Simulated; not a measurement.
Relaxation path of [methane]+ (multiplicity 4). Method: frozen-core CCSD(T)/6-31G*, unrestricted as run.

```xyz
5

C      0.0453    -0.0016    -0.0262
H     -0.7417    -0.3025    -0.7192
H      0.0796     1.0603    -0.0104
H     -0.3410    -0.2776     0.9396
H      0.9577    -0.4786    -0.1837
```
Charge +1, spin multiplicity 4.

Energy above the end point at the optimiser's evaluations (trial steps that it rejected included):

```
evaluation | kcal/mol
        1 | ############################## 221.03
        3 | ####### 49.86
        6 | # 8.75
        8 |  2.19
       10 |  1.09
       12 |  0.70
       15 |  0.66
       17 |  0.66
       19 |  0.66
       21 |  0.66
       24 |  0.66
       26 |  0.64
       28 |  0.63
       30 |  0.65
       33 |  0.51
       35 |  0.39
       37 |  0.23
       39 |  0.04
       42 |  0.01
       44 |  0.00
```

Distances along the way (Å):

```tsv
evaluation	H2–H3	C1–H2
1	1.74	1.09
9	2.81	3.05
18	3.65	3.94
26	3.31	3.89
35	2.73	3.80
44	2.29	3.46
```

Outcome: it ends as a complex of CH3 + H (closest contact H2···H3 2.3 Å, total charge +1); minimum (C1). Which piece holds the charge and spin is not read from the run. At this level the state lies 118.0 kcal/mol above the end found at multiplicity 2. <S²> of the reference = 3.76.
